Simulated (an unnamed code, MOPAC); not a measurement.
Molecule: CH3O, net charge 0, doublet state. SMILES: C[O]
Coordinates optimised at B3LYP-D3(BJ)/def2-TZVP (unnamed code):
```xyz
5

C      0.0422    -0.5697     0.0421
O     -0.0449     0.7878    -0.0350
H      1.0743    -0.9437    -0.0130
H     -0.4948    -0.9923     0.9030
H     -0.4741    -0.9483    -0.8625
```
Charge 0, spin multiplicity 2.

Wanted: vertical ionisation energy to the triplet, in eV. Set-up: non-relativistic; frozen cores in correlated levels; each state is the SCF solution reached for its charge and spin; UHF or UKS for open shells; dispersion terms only where a functional's name holds one; spin-orbit terms left out. CBS marks a two-point X^-3 extrapolation of the correlation energy; Hartree-Fock from the larger set. The bracket is a focal-point correction in the basis named. First-principles rows: single points at B3LYP-D3(BJ) geometries (unnamed code). Semi-empirical rows: differences of heats of formation at the shared geometry for vertical values.

```json
[
 {"species": "charge 1, triplet", "coefficient": "+1", "E at B3LYP/STO-3G (unnamed code), Eh": "-113.21769", "E at wB97M-V/def2-TZVPD (unnamed code), Eh": "-114.65193", "heat of formation at AM1 (MOPAC), kcal/mol": "233.12"},
 {"species": "charge 0, doublet", "coefficient": "-1", "E at B3LYP/STO-3G (unnamed code), Eh": "-113.52781", "E at wB97M-V/def2-TZVPD (unnamed code), Eh": "-115.04764", "heat of formation at AM1 (MOPAC), kcal/mol": "-8.18"}
]
```

Coupled cluster (unnamed code) is a level with limits of its own, used here on species with T1 under 0.025 (0.045 for open shells) and stable references: RI-MP2/CBS(aug-cc-pVTZ,aug-cc-pVQZ)+[CCSD(T)-MP2]/aug-cc-pVTZ. Value to compare with, RI-MP2/CBS(aug-cc-pVTZ,aug-cc-pVQZ)+[CCSD(T)-MP2]/aug-cc-pVTZ (unnamed code): 10.96 eV. 1 Eh = 27.2114 eV and 1 eV = 23.0605 kcal/mol.

Task: Compute it at each level from the table, and compare with RI-MP2/CBS(aug-cc-pVTZ,aug-cc-pVQZ)+[CCSD(T)-MP2]/aug-cc-pVTZ (unnamed code).

Result: 
- B3LYP/STO-3G: the sum of coefficient times E is 0.31012 Eh, or 8.439 eV. Result: 8.44 eV. Its difference against RI-MP2/CBS(aug-cc-pVTZ,aug-cc-pVQZ)+[CCSD(T)-MP2]/aug-cc-pVTZ (unnamed code) is -2.52 eV.
- wB97M-V/def2-TZVPD: the sum of coefficient times E is 0.39571 Eh, or 10.768 eV. Result: 10.77 eV. Its difference against RI-MP2/CBS(aug-cc-pVTZ,aug-cc-pVQZ)+[CCSD(T)-MP2]/aug-cc-pVTZ (unnamed code) is -0.19 eV.
- AM1: the sum of coefficient times heat of formation is 241.30 kcal/mol, or 10.46 eV. Its difference against RI-MP2/CBS(aug-cc-pVTZ,aug-cc-pVQZ)+[CCSD(T)-MP2]/aug-cc-pVTZ (unnamed code) is -0.50 eV.
